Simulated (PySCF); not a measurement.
From B97-2/pcSseg-2 to KT3/pcSseg-2: the mean 1H shielding of 7 molecules

Settings: PySCF, density fitting, no solvent, no relativity; the PBE0-D3(BJ)/def2-TZVP geometry of a molecule is the same in every run. Shieldings use GIAOs. B97-2: 21 % exact exchange; KT3: no exact exchange.

Mean 1H shielding (ppm):

```json
{"molecule": "Fc1cccc(F)c1F", "B97-2/pcSseg-2": "24.51", "KT3/pcSseg-2": "?"}
{"molecule": "O=C(Cl)c1ccco1", "B97-2/pcSseg-2": "24.24", "KT3/pcSseg-2": "24.36"}
{"molecule": "O=[N+]([O-])c1cccs1", "B97-2/pcSseg-2": "24.00", "KT3/pcSseg-2": "24.17"}
{"molecule": "NO", "B97-2/pcSseg-2": "27.54", "KT3/pcSseg-2": "27.50"}
{"molecule": "Fc1cc(F)cc(F)c1", "B97-2/pcSseg-2": "24.93", "KT3/pcSseg-2": "25.12"}
{"molecule": "Fc1ccc(F)c(F)c1", "B97-2/pcSseg-2": "24.55", "KT3/pcSseg-2": "24.76"}
{"molecule": "N", "B97-2/pcSseg-2": "31.71", "KT3/pcSseg-2": "31.85"}
```

Task: What should KT3/pcSseg-2 give for `Fc1cccc(F)c1F`?

Result: The functional change moves the other 6 molecules by +0.13 ppm on average (standard deviation 0.09), which puts `Fc1cccc(F)c1F` at 24.51 + 0.13 = 24.64 ppm. A straight line through the pairs, y = 0.990x + 0.39, gives 24.66 ppm. The run gave 24.73 ppm: the mean change misses by 0.09, the line by 0.07 ppm.

Task: Which of the two rules would one have trusted beforehand?

Result: Leaving out each listed molecule in turn and predicting it from the rest, the mean change misses by 0.073 ppm on average and the line by 0.137; so the mean change, and for `Fc1cccc(F)c1F` it wasn't the closer one.

Task: How even is the effect, and which conclusions about the order would change?

Result: Among the 6 molecules with both values given it runs from -0.04 ppm for `NO` to +0.21 ppm for `Fc1ccc(F)c(F)c1`; `Fc1cccc(F)c1F` moves by +0.22 ppm, outside this range. The change is not of one sign for all. No pair among the 6 changes order.

Neither level serves as a reference here, and other classes of molecule may behave otherwise.

Wall time of the runs with 4 to 12 atoms in the input: B97-2/pcSseg-2 NMR shielding (7 runs), 0.82 to 69 s each; KT3/pcSseg-2 NMR shielding (7 runs), 1.2 to 92 s each. They ran on one thread of various Arm Neoverse and Intel Xeon processors. The times give a sense of scale, and aren't a controlled comparison. The hosts were shared with other jobs.
